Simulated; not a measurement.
Cost and result for the atomization energy of CH₅OPS, SMILES `OCSP` (9 atoms, 8 bonds).

```xyz
9

O    -1.176    1.140    0.088
C     0.092    1.023   -0.463
S     0.405   -0.521   -1.393
P     0.436   -2.001    0.087
H    -1.272    0.481    0.783
H     0.886    1.119    0.285
H     0.198    1.816   -1.204
H    -0.793   -1.724    0.753
H     1.225   -1.332    1.065
```

The species carries charge 0 and has multiplicity 1. Geometry: relaxed with PBE0-D4/def2-TZVP. It is one conformer, not always the lowest. Program: an electronic-structure code. All runs use 2 threads of an Intel Xeon Platinum 8259CL on a shared host. Times are those of one run each, without the atoms' runs, and a repeat can differ threefold. Electronic energies, without spin–orbit coupling; frozen cores. CCSD(T)/CBS adds CCSD(T) − MP2 in def2-TZVPP to the MP2 limit, and its time is that of the two runs behind it. T1 = 0.013. B3LYP takes the VWN-RPA correlation (the form of Gaussian; ORCA's B3LYP/G). HSE06 is the plane-wave form, built on full-range PBE exchange.

CCSD(T)/CBS is a level of theory with its own doubt, some kJ/mol a heavy atom from the limit and from the frozen cores, so smaller differences don't rank the functionals.

```tsv
level	functions	wall time	atomization (kJ/mol)	difference from CCSD(T)/CBS	per bond
LDA (SPW92)/def2-TZVPP	216	2.7 s	3446.6	502.5	62.8
BLYP-D4/def2-TZVPP	216	4.4 s	2956.3	12.2	1.5
CCSD(T)/def2-SVP	89	5.5 s	2693.5	-250.6	-31.3
PBE-D4/def2-TZVPP (with forces)	216	6 s	3020.6	76.5	9.6
HSE06-D4/def2-TZVPP	216	7 s	2950.3	6.2	0.8
CAM-B3LYP-D4/def2-TZVPP	216	7.5 s	2949.3	5.2	0.7
r2SCANh-D4/def2-TZVPP	216	9.5 s	2927.2	-16.9	-2.1
B3LYP-D4/def2-TZVPP (with forces)	216	11 s	2947.8	3.7	0.5
ωB97X-V/def2-TZVPP	216	16 s	2970.3	26.2	3.3
ωB97M-V/def2-TZVPP (with forces)	216	21 s	2971.1	27.0	3.4
MP2/def2-QZVPP	404	42 s	2934.5	-9.6	-1.2
CCSD(T)/def2-TZVPP	216	110 s	2842.9	-101.2	-12.6
CCSD(T)/CBS(def2)	–	2.6 min	2944.1	0.0	0.0
```

From r2SCAN to r2SCAN0 (25 % exact exchange), in def2-TZVPP and without D4, the atomization energy moves by −59.7 kJ/mol: exact exchange takes away binding that semilocal exchange gives to molecules. Leaving LDA and LC-ωPBE aside and taking each functional with its dispersion term where it has one, the values, not all of them listed here, spread over 183.0 kJ/mol, from BHLYP-D4 to PBE-D4. LDA lies +445.9 kJ/mol from PBE without D4, its usual overbinding. At CCSD(T), def2-SVP lies −250.6 kJ/mol from the extrapolated value and def2-TZVPP −101.1 kJ/mol: correlation converges slowly with the basis, and small sets miss more of it in the bonded molecule than in its fragments.
